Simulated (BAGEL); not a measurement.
# doublet C2H3N+: levels of theory compared

We compute a comparison of 3 runs (ROHF/6-31G*, ROHF/def2-SVPD, UHF/def2-SVPD) of doublet C2H3N+. 

Program for the calculation: BAGEL 1.2.2.

16 further runs of the same task are left out: 1 that didn't finish, 15 set aside as unsound or not needed.

## Step 1: The molecule

C2H3N+ has 6 atoms, charge +1, and is taken as a doublet. As SMILES of the parent species, `[C-]#[N+]C`. Geometry: relaxed at GFN2-xTB. That shape belongs to the parent species and isn't relaxed for this state.

Bond lengths: C1–N2 1.161 Å, N2–C3 1.396 Å, C3–H4 1.091 Å, C3–H5 1.091 Å, C3–H6 1.091 Å. Angles: C1–N2–C3 179.8°, N2–C3–H4 109.4°, N2–C3–H5 109.5°, N2–C3–H6 109.4°, H4–C3–H5 109.5°, H4–C3–H6 109.5°, H5–C3–H6 109.5°.

## Step 2: The energy at ROHF/6-31G(d) (density fitting with qzvpp-jkfit, spherical functions) (run 1)

The input, hf.json:

```json
{ "bagel" : [

{
  "title" : "molecule",
  "basis" : "6-31gs.json",
  "df_basis" : "qzvpp-jkfit",
  "angstrom" : true,
  "geometry" : [
    { "atom" : "C", "xyz" : [    0.795140,   -1.710370,    0.877810 ] },
    { "atom" : "N", "xyz" : [    0.349100,   -0.756470,    0.387710 ] },
    { "atom" : "C", "xyz" : [   -0.182290,    0.392490,   -0.201380 ] },
    { "atom" : "H", "xyz" : [   -1.130340,    0.148150,   -0.683830 ] },
    { "atom" : "H", "xyz" : [    0.517240,    0.775730,   -0.946310 ] },
    { "atom" : "H", "xyz" : [   -0.348860,    1.150470,    0.566000 ] }
  ]
},
{
  "title" : "rohf",
  "charge" : 1,
  "nopen" : 1
},
{
  "title" : "print",
  "file" : "orbitals.molden",
  "orbitals" : true
}

]}
```

The basis set 6-31G* is read from a file made from the Basis Set Exchange's data (not shown).

Command:

```bash
$ BAGEL_NUM_THREADS=1 BAGEL hf.json > hf.out
```

The log of the run:

```text
* using 1 threads per process

  ===============================================================
  ===============================================================

  *** Geometry ***

  { "atom" : "C", "xyz" : [      1.502597,     -3.232131,      1.658820 ] },
  { "atom" : "N", "xyz" : [      0.659703,     -1.429521,      0.732666 ] },
  { "atom" : "C", "xyz" : [     -0.344478,      0.741699,     -0.380553 ] },
  { "atom" : "H", "xyz" : [     -2.136033,      0.279963,     -1.292251 ] },
  { "atom" : "H", "xyz" : [      0.977442,      1.465917,     -1.788267 ] },
  { "atom" : "H", "xyz" : [     -0.659250,      2.174073,      1.069585 ] },

  Number of auxiliary basis functions:      281

  Since a DF basis is specified, we compute 2- and 3-index integrals:
    o Being stored without compression. Storage requirement is 0.005 GB

  Number of basis functions:       48
  Number of electrons      :       22

    * METHOD: MOLECULE                             0.06

  *** Open-shell HF ***

  === Nuclear Repulsion ===
    60.6462681906

      * DIIS with orbital gradients will be used.

  === ROHF iteration (6-31gs.json) ===
      0       -131.37679411          0.04641103           0.01
      1       -131.44266326          0.04158077           0.01
      2       -131.45840003          0.03822251           0.01
[... 14 lines of this table left out ...]
     17       -131.50932637          0.00000001           0.01
    * SCF iteration converged.

    * S^2 (ROHF) is 0.7500

    * Permanent dipole moment:
           (   -0.250535,     0.534958,    -0.274916) a.u.

    * METHOD: ROHF                                 0.32

    * METHOD: PRINT                                0.01

  ===============================================================
```

Wall time 0.5 s (1 thread of Arm Neoverse V1, shared host).

## Step 3: A single-point energy at ROHF/def2-SVPD (density fitting with qzvpp-jkfit) (run 2)

The input, job.json:

```json
{ "bagel": [

{
  "title": "molecule",
  "basis": "def2-svpd.json",
  "df_basis": "qzvpp-jkfit",
  "angstrom": true,
  "geometry": [
    { "atom": "C", "xyz": [    0.795140,   -1.710370,    0.877810 ] },
    { "atom": "N", "xyz": [    0.349100,   -0.756470,    0.387710 ] },
    { "atom": "C", "xyz": [   -0.182290,    0.392490,   -0.201380 ] },
    { "atom": "H", "xyz": [   -1.130340,    0.148150,   -0.683830 ] },
    { "atom": "H", "xyz": [    0.517240,    0.775730,   -0.946310 ] },
    { "atom": "H", "xyz": [   -0.348860,    1.150470,    0.566000 ] }
  ]
},
{
  "title": "rohf",
  "charge": 1,
  "nopen": 1
},
{
  "title": "print",
  "file": "orbitals.molden",
  "orbitals": true
}

]}
```

The basis set def2-SVPD is read from a file made from the Basis Set Exchange's data (not shown).

Command:

```bash
$ BAGEL_NUM_THREADS=1 BAGEL job.json > job.out
```

The log of the run:

```text
* using 1 threads per process

  ===============================================================
  ===============================================================

  *** Geometry ***

  { "atom" : "C", "xyz" : [      1.502597,     -3.232131,      1.658820 ] },
  { "atom" : "N", "xyz" : [      0.659703,     -1.429521,      0.732666 ] },
  { "atom" : "C", "xyz" : [     -0.344478,      0.741699,     -0.380553 ] },
  { "atom" : "H", "xyz" : [     -2.136033,      0.279963,     -1.292251 ] },
  { "atom" : "H", "xyz" : [      0.977442,      1.465917,     -1.788267 ] },
  { "atom" : "H", "xyz" : [     -0.659250,      2.174073,      1.069585 ] },

  Number of auxiliary basis functions:      281

  Since a DF basis is specified, we compute 2- and 3-index integrals:
    o Being stored without compression. Storage requirement is 0.016 GB

  Number of basis functions:       84
  Number of electrons      :       22

    * METHOD: MOLECULE                             0.08

  *** Open-shell HF ***

  === Nuclear Repulsion ===
    60.6462681906

      * DIIS with orbital gradients will be used.

  === ROHF iteration (def2-svpd.json) ===
      0       -131.27774060          0.03058814           0.03
      1       -131.35793572          0.02556541           0.04
      2       -131.37453511          0.02225036           0.03
[... 14 lines of this table left out ...]
     17       -131.41583748          0.00000001           0.03
    * SCF iteration converged.

    * S^2 (ROHF) is 0.7500

    * Permanent dipole moment:
           (   -0.245538,     0.524466,    -0.269506) a.u.

    * METHOD: ROHF                                 0.70

    * METHOD: PRINT                                0.02

  ===============================================================
```

Run time: 0.93 s. Hardware: 1 thread of Arm Neoverse V1, shared host.

## Step 4: The energy at UHF/def2-SVPD (density fitting with qzvpp-jkfit) (run 3)

The input, job.json:

```json
{ "bagel" : [

{
  "title" : "molecule",
  "basis" : "def2-svpd.json",
  "df_basis" : "qzvpp-jkfit",
  "angstrom" : true,
  "geometry" : [
    { "atom" : "C", "xyz" : [    0.795140,   -1.710370,    0.877810 ] },
    { "atom" : "N", "xyz" : [    0.349100,   -0.756470,    0.387710 ] },
    { "atom" : "C", "xyz" : [   -0.182290,    0.392490,   -0.201380 ] },
    { "atom" : "H", "xyz" : [   -1.130340,    0.148150,   -0.683830 ] },
    { "atom" : "H", "xyz" : [    0.517240,    0.775730,   -0.946310 ] },
    { "atom" : "H", "xyz" : [   -0.348860,    1.150470,    0.566000 ] }
  ]
},
{ "title" : "uhf", "charge" : 1, "nopen" : 1 },
{ "title" : "print", "file" : "orbitals.molden", "orbitals" : true }

]}
```

The basis set def2-SVPD is read from a file made from the Basis Set Exchange's data (not shown).

Command:

```bash
$ BAGEL_NUM_THREADS=1 BAGEL job.json > job.out
```

The log of the run:

```text
* using 1 threads per process

  ===============================================================
  ===============================================================

  *** Geometry ***

  { "atom" : "C", "xyz" : [      1.502597,     -3.232131,      1.658820 ] },
  { "atom" : "N", "xyz" : [      0.659703,     -1.429521,      0.732666 ] },
  { "atom" : "C", "xyz" : [     -0.344478,      0.741699,     -0.380553 ] },
  { "atom" : "H", "xyz" : [     -2.136033,      0.279963,     -1.292251 ] },
  { "atom" : "H", "xyz" : [      0.977442,      1.465917,     -1.788267 ] },
  { "atom" : "H", "xyz" : [     -0.659250,      2.174073,      1.069585 ] },

  Number of auxiliary basis functions:      281

  Since a DF basis is specified, we compute 2- and 3-index integrals:
    o Being stored without compression. Storage requirement is 0.016 GB

  Number of basis functions:       84
  Number of electrons      :       22

    * METHOD: MOLECULE                             0.08

  *** Open-shell HF ***

  === Nuclear Repulsion ===
    60.6462681906

      * DIIS with orbital gradients will be used.

  === UHF iteration (def2-svpd.json) ===
      0       -131.27774060          0.03058814           0.03
      1       -131.36251835          0.02536901           0.03
      2       -131.38143891          0.02183991           0.03
[... 16 lines of this table left out ...]
     19       -131.43428051          0.00000001           0.04
    * SCF iteration converged.

    * S^2 (UHF) is 1.1528

    * Permanent dipole moment:
           (   -0.190059,     0.405422,    -0.208382) a.u.

    * METHOD: UHF                                  0.75

    * METHOD: PRINT                                0.02

  ===============================================================
```

Wall time 0.97 s (1 thread of Arm Neoverse V1, shared host).

## Step 5: Overview of the runs

```
run                                                                level  energy (Eh)   ⟨S²⟩  wall time
  1  ROHF/6-31G* (density fitting with qzvpp-jkfit, spherical functions)  -131.509326  0.750      0.5 s
  2                    ROHF/def2-SVPD (density fitting with qzvpp-jkfit)  -131.415837  0.750     0.93 s
  3                     UHF/def2-SVPD (density fitting with qzvpp-jkfit)  -131.434281  1.153     0.97 s
```

## Step 6: What came out

```
           quantity          value
run 3: total energy  -131.43428 Eh
        run 3: ⟨S²⟩          1.153
```

Spin contamination of the reference: run 3 ⟨S²⟩ = 1.15. All runs together took 2.4 s, the longest 0.97 s.
